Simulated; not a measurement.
Input file:

```yaml
crystal:
  periodic: [false, false, false]
  atoms:
    - {symbol: Si, position_ang: [0.084376, 0.005225, 2.154498]}
    - {symbol: P, position_ang: [-0.080498, 0.013599, 0.006591]}
    - {symbol: Si, position_ang: [-0.003878, -0.018825, -2.161089]}
basis:
  gaussian: {orbitals: STO-3G}
magnetization: {spin_polarized: true, initial_magnetization: 3}
correlation: {method: ccsdt_q, electrons: all}
output: {forces: true}
```

```sh
$ dft run in.yaml --threads 1 --pin off --events-out ev --progress --plain --max-ram 2393MiB
```

The program prints:

```
457 factors; integrals over basis functions are off by at most 2.7e-8 eV
mean field evaluation 1: about -24703.2405 eV, gradient 4.3e0 eV
mean field evaluation 2: about -24703.2584 eV, gradient 4.3e0 eV
mean field evaluation 4: about -24704.0649 eV, gradient 1.8e0 eV
mean field evaluation 8: about -24704.2684 eV, gradient 2.4e-1 eV
mean field evaluation 16: about -24704.6523 eV, gradient 2.3e-1 eV
mean field evaluation 32: about -24704.6849 eV, gradient 7.1e-5 eV
mean field evaluation 64: about -24704.6678 eV, gradient 4.2e-1 eV
mean field evaluation 96: about -24704.6546 eV, gradient 1.0e-2 eV
mean field evaluation 128: about -24703.8781 eV, gradient 2.3e-6 eV
mean field evaluation 160: about -24704.6847 eV, gradient 1.5e-3 eV
...
mean field evaluation 3200: about -24705.0063 eV, gradient 2.7e-2 eV
mean field evaluation 3232: about -24701.3928 eV, gradient 1.5e-2 eV
mean field evaluation 3264: about -24701.6631 eV, gradient 8.6e-2 eV
mean field evaluation 3296: about -24701.3929 eV, gradient 9.5e-2 eV
mean field evaluation 3328: about -24701.7346 eV, gradient 1.8e-1 eV
mean field evaluation 3360: about -24704.2734 eV, gradient 5.0e-4 eV
mean field evaluation 3392: about -24703.8758 eV, gradient 1.1e-1 eV
mean field evaluation 3424: about -24698.9698 eV, gradient 1.2e1 eV
mean field evaluation 3456: about -24701.5319 eV, gradient 4.4e0 eV
mean field evaluation 3488: about -24701.4805 eV, gradient 2.9e-2 eV
mean field -24705.00649086 eV, -907.8922428843 hartree, gradient 3.1e-6 eV, S^2 4.979816; 53 other end points of the search recorded, 0 dependent functions left out
determinant -24705.00649086 eV, -907.8922428843 hartree, with singles and doubles -24708.03491332 eV, -908.0035353569 hartree
determinant -24704.68490325 eV, -907.8804247575 hartree, with singles and doubles -24707.59354076 eV, -907.9873152147 hartree
determinant -24704.68431275 eV, -907.8804030571 hartree, with singles and doubles -24707.59039057 eV, -907.9871994473 hartree
determinant -24704.65826764 eV, -907.8794459171 hartree, with singles and doubles -24707.64520448 eV, -907.9892138211 hartree
determinant -24704.65464363 eV, -907.8793127370 hartree, with singles and doubles -24707.64839562 eV, -907.9893310934 hartree
determinant -24704.65401386 eV, -907.8792895934 hartree, with singles and doubles -24707.64507717 eV, -907.9892091428 hartree
determinant -24704.64940979 eV, -907.8791203969 hartree, with singles and doubles -24707.64901741 eV, -907.9893539439 hartree
determinant -24704.54078541 eV, -907.8751285248 hartree, with singles and doubles -24707.00658453 eV, -907.9657449708 hartree
determinant -24704.52732556 eV, -907.8746338841 hartree, with singles and doubles -24706.98954604 eV, -907.9651188180 hartree
determinant -24704.27396993 eV, -907.8653232364 hartree, with singles and doubles -24707.73005847 eV, -907.9923321479 hartree
determinant -24704.27342739 eV, -907.8653032987 hartree, with singles and doubles -24707.72808342 eV, -907.9922595662 hartree
determinant -24703.91304002 eV, -907.8520593071 hartree, with singles and doubles -24706.22488624 eV, -907.9370180886 hartree
determinant -24703.87814005 eV, -907.8507767568 hartree, with singles and doubles -24706.17700048 eV, -907.9352583196 hartree
determinant -24703.79832603 eV, -907.8478436455 hartree, with singles and doubles -24707.38819433 eV, -907.9797688723 hartree
determinant -24703.48190055 eV, -907.8362152239 hartree, with singles and doubles -24706.51761619 eV, -907.9477757158 hartree
determinant -24702.66186212 eV, -907.8060793672 hartree, with singles and doubles -24705.57521467 eV, -907.9131430988 hartree
determinant -24702.35145568 eV, -907.7946721409 hartree, with singles and doubles -24704.98713631 eV, -907.8915316176 hartree
determinant -24702.33321268 eV, -907.7940017232 hartree, with singles and doubles -24706.00616633 eV, -907.9289802802 hartree
determinant -24702.33007456 eV, -907.7938863992 hartree, with singles and doubles -24704.96363687 eV, -907.8906680292 hartree
determinant -24702.30429399 eV, -907.7929389808 hartree, with singles and doubles -24706.00428128 eV, -907.9289110059 hartree
determinant -24702.16710522 eV, -907.7878973867 hartree, with singles and doubles -24705.41525772 eV, -907.9072647893 hartree
determinant -24701.89205745 eV, -907.7777895675 hartree, with singles and doubles -24705.38102995 eV, -907.9060069421 hartree
determinant -24701.73656536 eV, -907.7720753386 hartree, with singles and doubles -24705.20214726 eV, -907.8994331242 hartree
determinant -24701.66319904 eV, -907.7693791762 hartree, with singles and doubles -24705.11373226 eV, -907.8961839332 hartree
determinant -24705.00649086 eV, -907.8922428843 hartree, with singles and doubles -24708.09322805 eV, -908.0056783836 hartree
determinant -24704.68490325 eV, -907.8804247575 hartree, with singles and doubles -24707.66715946 eV, -907.9900206518 hartree
determinant -24704.68431275 eV, -907.8804030571 hartree, with singles and doubles -24707.66756495 eV, -907.9900355532 hartree
determinant -24704.65826764 eV, -907.8794459171 hartree, with singles and doubles -24707.67883730 eV, -907.9904498046 hartree
determinant -24704.65464363 eV, -907.8793127370 hartree, with singles and doubles -24707.68248679 eV, -907.9905839208 hartree
determinant -24704.65401386 eV, -907.8792895934 hartree, with singles and doubles -24707.67607318 eV, -907.9903482250 hartree
determinant -24704.64940979 eV, -907.8791203969 hartree, with singles and doubles -24707.68143211 eV, -907.9905451620 hartree
determinant -24704.27396993 eV, -907.8653232364 hartree, with singles and doubles -24707.73042377 eV, -907.9923455724 hartree
determinant -24704.27342739 eV, -907.8653032987 hartree, with singles and doubles -24707.72824740 eV, -907.9922655923 hartree
reference -24705.00649086 eV, -907.8922428843 hartree; 23, 20 occupied and 4, 7 virtual orbitals, 457 factors
Error: the run needs more than the 2.33 GiB of memory given, because the steps of its equations don't fit beside its arrays
refused for memory
```

The run gave no result to rely on (out of memory).

Ran on 1 thread of Arm Neoverse V2, shared host: 92 s wall, 2.1 GiB peak host memory.
